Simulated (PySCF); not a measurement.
# r2SCAN/STO-3G run of CH3N (methanimine)

Aim: the energy change on altering one bond length of CH3N (methanimine) at r2SCAN/STO-3G, from 2 runs. Input form: a Python script.

The results are computed with PySCF 2.14.0.

7 further runs of the same task are left out: 7 set aside as unsound or not needed.

**1. The structure to begin with**

CH3N has 5 atoms, charge 0, and is taken as a singlet. SMILES: `C=N`. The coordinates come from a PBE0-D4/def2-TZVP relaxation.

Bond lengths: C1–N2 1.261 Å, C1–H3 1.096 Å, C1–H4 1.092 Å, N2–H5 1.021 Å. Angles: C1–N2–H5 111.0°, N2–C1–H3 124.9°, N2–C1–H4 118.8°, H3–C1–H4 116.3°.

**2. The energy at r2SCAN/STO-3G**

Input file run.py:

```python
from pyscf import gto, dft

mol = gto.M(
    atom=[
    ('C', (-0.037200, -0.386500, 0.038000)),
    ('N', (0.623200, 0.654300, -0.225900)),
    ('H', (-1.090200, -0.400600, 0.342700)),
    ('H', (0.457500, -1.356900, -0.036200)),
    ('H', (0.046700, 1.489800, -0.118600)),
],
    spin=0,
    verbose=3,
    max_memory=1860,
    basis='sto-3g',
)

mf = dft.RKS(mol, xc='r2scan')
mf.conv_tol = 1e-10
mf.grids.level = 5
mf.kernel()
if not mf.converged:
    mf = mf.newton().run(mf.mo_coeff, mf.mo_occ)

e_final = mf.e_tot
print('E(%s) = %.9f' % ('R2SCAN', e_final))
```

Run with:

```console
$ OMP_NUM_THREADS=1 python run.py
```

The log of the run:

```text
converged SCF energy = -93.3517886192937
E(R2SCAN) = -93.351788619
```

It took 2.2 s on 1 thread of Intel Xeon Platinum 8488C (Sapphire Rapids), shared host; peak memory 0.18 GiB.

**3. The distorted shape, same level**

Input file calc.py:

```python
from pyscf import gto, dft

mol = gto.M(
    atom='''
C     -1.192079     1.470099     0.240065
N      0.055896     3.436926    -0.258634
H     -3.181961     1.443454     0.815865
H      0.864550    -2.564169    -0.068408
H     -1.033531     5.015792    -0.055866
''',
    charge=0,
    max_memory=1860,
    verbose=3,
    spin=0,
    unit='bohr',
    basis='sto-3g',
)

mf = dft.RKS(mol, xc='r2scan')
mf.conv_tol = 1e-10
mf.grids.level = 5
mf.kernel()
if not mf.converged:
    mf = mf.newton().run(mf.mo_coeff, mf.mo_occ)

e_tot = mf.e_tot
print('E(%s) = %.9f' % ('R2SCAN', e_tot))
```

Run with:

```console
$ OMP_NUM_THREADS=1 python calc.py
```

The log of the run:

```text
converged SCF energy = -93.1280665442342
E(R2SCAN) = -93.128066544
```

Run time: 2.7 s. Hardware: 1 thread of Intel Xeon Platinum 8488C (Sapphire Rapids), shared host; peak memory 0.18 GiB.

**4. Results**

At r2SCAN/STO-3G:

```
                                                         quantity         value
                                        first shape: total energy  -93.35179 Eh
                                       first shape: dipole moment        1.73 D
                                         first shape: HOMO energy      -3.93 eV
                                         first shape: LUMO energy       1.56 eV
                                       first shape: HOMO–LUMO gap       5.49 eV
                                    distorted shape: total energy  -93.12807 Eh
                                   distorted shape: dipole moment        2.38 D
                                     distorted shape: HOMO energy      -3.40 eV
                                     distorted shape: LUMO energy      -1.21 eV
                                   distorted shape: HOMO–LUMO gap       2.19 eV
energy change with the C1–H4 bond stretched from 1.092 to 2.402 Å      6.088 eV
```

**Reading.** One bond (distorted shape) is far stretched, which a spin-restricted single reference describes badly; a broken-symmetry solution may lie lower. With the C1–H4 bond stretched from 1.092 to 2.402 Å the energy rises by 6.09 eV (140 kcal/mol). The first shape isn't relaxed at this level, so the change isn't measured from a minimum. A restricted reference can't describe the breaking bond well at this length. The minimal basis adds a large error of its own. Mulliken charges (first shape) run from -0.30 on N2 to +0.18 on H5. Mulliken charges (distorted shape) run from -0.29 on N2 to +0.21 on H5.
